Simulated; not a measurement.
Redistribution: C3H4 + C3H8S → C2H2S + C4H10

Species: C3H4 (propyne) `C#CC`, singlet; C3H8S (1-propanethiol) `CCCS`, singlet; C2H2S `C#CS`, singlet; C4H10 (butane) `CCCC`, singlet. The partners trade CH3 for SH; both sit on C, so the bond types are kept.

Shapes, held fixed at every level: PBE0-D4/def2-TZVP. Flexible molecules stand in one conformer, not always the lowest. Programs: an electronic-structure code. Electronic energies: no zero-point or thermal term.

```tsv
level	kind	ΔE (kJ/mol)	less CCSD(T)/CBS estimate
HF/def2-TZVPP	Hartree–Fock	+19.4	+2.3
r2SCAN-D4/def2-TZVPP	meta-GGA	+13.4	-3.7
wB97X-V/def2-TZVPP	range-separated hybrid	+17.3	+0.2
B2PLYP/def2-TZVPP	double hybrid	+13.9	-3.2
MP2/def2-TZVPP	perturbation theory	+14.6	-2.5
CCSD/def2-TZVPP	coupled cluster or CI	+15.9	-1.2
CCSD(T)/CBS estimate	coupled cluster or CI	+17.1	0.0
```

The highest level, CCSD(T)/CBS estimate, gives ΔE = +17.1 kJ/mol; the levels span +13.4 to +19.4. The column of differences is taken from that level and isn't an error. No measured value is set beside it here. The CBS estimate extrapolates MP2 from def2-TZVPP and def2-QZVPP and adds CCSD(T) − MP2 in the triple-zeta set, cores frozen.

Time and hardware: 20 of the runs behind this (inputs of 5 to 14 atoms) took 1.1 s to 3.1 min of wall time each (median 5.2 s), on 1 to 4 threads of various Arm Neoverse and Intel Xeon processors (where recorded), plus one NVIDIA H100 GPU for one of the runs. Some hosts and some GPUs were shared, and the program was a development build.
